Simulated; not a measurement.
Reaction (isomerisation): `CCC(C)(C)O` → `CC(C)C(C)O`

Gas-phase electronic energies from the program, PBE0-D4/def2-TZVP geometries. CCSD(T)/CBS is the MP2 limit (def2-TZVPP, def2-QZVPP) plus CCSD(T) − MP2 in def2-TZVPP, frozen cores. Functionals use def2-TZVPP. B3LYP here is the variant with VWN-RPA as its local correlation; programs differ in this. One conformer a species, not always the lowest.

```csv
level,ΔE (kJ/mol),difference from CCSD(T)/CBS
PBE-D4,8.1,-1.1
PBE0-D4,8.0,-1.2
B3LYP-D4,8.3,-0.9
B2PLYP,7.7,-1.5
PBE,7.0,-2.2
r2SCAN,9.3,0.1
PBE0,7.1,-2.1
B3LYP,6.6,-2.6
HF/def2-TZVPP,6.2,-3.0
SCS-MP2/def2-TZVPP,8.6,-0.6
CCSD/def2-TZVPP,8.4,-0.8
CCSD(T)/def2-TZVPP,9.0,-0.2
HF/def2-QZVPP,6.2,-3.0
MP2/def2-QZVPP,9.5,0.3
HF/CBS(def2),6.2,-3.0
CCSD/CBS(def2),8.6,-0.6
CCSD(T)/CBS,9.2,0
```

Largest T1 diagnostic among the species: 0.009.

CCSD(T)/CBS has its own doubt, a few kJ/mol and more with outer-core shells, so smaller differences from it don't rank the levels.

Wall times of runs on species here (18 atoms): PBE0-D4/def2-TZVPP single point (2 runs), 1.9 to 2.4 s each; PBE0-D4/def2-TZVP relaxation (2 runs), 8.5 to 11 s each. They ran on one NVIDIA H100 GPU, with 2 threads of AMD EPYC 7R13. The hosts and some GPUs were shared with other jobs. The program was a development build.
